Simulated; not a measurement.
Input file:

```yaml
crystal:
  periodic: [false, false, false]
  atoms:
    - {symbol: P, position_ang: [0.000000, 0.000000, 1.555575]}
    - {symbol: Ga, position_ang: [0.000000, 0.000000, -0.650327]}
    - {symbol: H, position_ang: [0.000000, -1.370553, -1.408428]}
    - {symbol: H, position_ang: [0.000000, 1.370553, -1.408428]}
basis:
  gaussian: {orbitals: def2-mTZVP}
total_charge: 1
magnetization: {spin_polarized: false, initial_magnetization: 1}
correlation: {method: ccsd_t, electrons: outside_noble_gas, diis_vectors: 12}
scf: {lower_state_search: off}
```

```sh
$ dft run in.yaml --threads 1 --pin off --events-out ev --progress --plain --max-ram 2393MiB
```

Output:

```
these checks for a lower state are left out or cut short: stability, starts, cluster_reference, orbital_swaps, neighbouring_geometries, increment
576 factors; integrals over basis functions are off by at most 7.7e-4 eV
mean field evaluation 1: about -61626.8072 eV, gradient 9.4e0 eV
mean field evaluation 2: about -61626.8091 eV, gradient 9.4e0 eV
mean field evaluation 4: about -61627.5992 eV, gradient 1.3e0 eV
mean field evaluation 8: about -61627.6119 eV, gradient 1.6e-3 eV
mean field -61627.61188601 eV, -2264.7729641151 hartree, gradient 7.5e-7 eV, S^2 0.750000; 0 other end points of the search recorded, 0 dependent functions left out
19 core orbitals not correlated: weight in the atoms' cores, before any rotation towards them, 0.996 or more for the frozen orbitals, at most 0.006 for the correlated occupied ones
reference -61627.61188601 eV, -2264.7729641151 hartree; 5, 4 occupied and 40, 41 virtual orbitals, 576 factors
second order -3.27543063 eV of doubles, -0.06406778 eV of singles
cycle   1  -4.00220259 eV  change   -6.6e-1 eV  update   8.6e-2
cycle   2  -4.30888367 eV  change   -3.1e-1 eV  update   4.1e-2
cycle   3  -4.37963130 eV  change   -7.1e-2 eV  update   2.7e-2
cycle   4  -4.39424834 eV  change   -1.5e-2 eV  update   1.6e-2
cycle   5  -4.39772022 eV  change   -3.5e-3 eV  update   7.3e-3
cycle   6  -4.39992110 eV  change   -2.2e-3 eV  update   2.6e-3
cycle   7  -4.39934681 eV  change    5.7e-4 eV  update   9.0e-4
cycle   8  -4.39983487 eV  change   -4.9e-4 eV  update   5.1e-4
cycle   9  -4.39983034 eV  change    4.5e-6 eV  update   3.1e-4
cycle  10  -4.39965049 eV  change    1.8e-4 eV  update   1.4e-4
cycle  11  -4.39976419 eV  change   -1.1e-4 eV  update   5.1e-5
cycle  12  -4.39975926 eV  change    4.9e-6 eV  update   2.3e-5
cycle  13  -4.39974180 eV  change    1.7e-5 eV  update   1.2e-5
cycle  14  -4.39974971 eV  change   -7.9e-6 eV  update   5.0e-6
perturbative correction -0.14633162 eV, -0.0053775879 hartree
Total energy: -61632.15796734 eV, -2264.9400295226 hartree
Checks for a lower state left out: stability, starts, cluster_reference, orbital_swaps, neighbouring_geometries, increment
```

Ran on 1 thread of Arm Neoverse V2, shared host: 1.2 s wall, 0.2 GiB peak host memory.
